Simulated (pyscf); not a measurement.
Optimised with ωB97X-D3(BJ)/def2-SVP in PySCF.

Problem. For H₂Al–PH₂ (SMILES [AlH2][PH2]) + H• (SMILES [H]) -> [HAl–PH₂]• (SMILES [AlH][PH2]) + H₂ (SMILES [H][H]), a hydrogen abstraction (doublet surface; Al–H broken, H–H formed), PBE/def2-TZVP gives ΔE‡ = -0.9 kcal/mol and ΔE = -24.3 kcal/mol (zero: the separated reactants). In which direction and how far do r²SCAN/def2-TZVP, B3LYP-D3(BJ)/def2-TZVP, ωB97M-D3(BJ)/def2-TZVP move these?

Solution. r²SCAN: ΔE‡ = -2.3 kcal/mol, ΔE = -25.0 kcal/mol; B3LYP-D3(BJ): ΔE‡ = -1.2 kcal/mol, ΔE = -25.0 kcal/mol; ωB97M-D3(BJ): ΔE‡ = 2.9 kcal/mol, ΔE = -20.6 kcal/mol. PBE's barrier lies among them. Its reaction energy lies among theirs. At PBE, r²SCAN, B3LYP-D3(BJ) this geometry lies under the reactants; that is no barrier but a single point on another level's saddle; such a level's own saddle, if it has one, lies nearer that side and is low. This is the saddle that the search found; another between the same sides may lie lower. The angle at the transferred H is 178°.
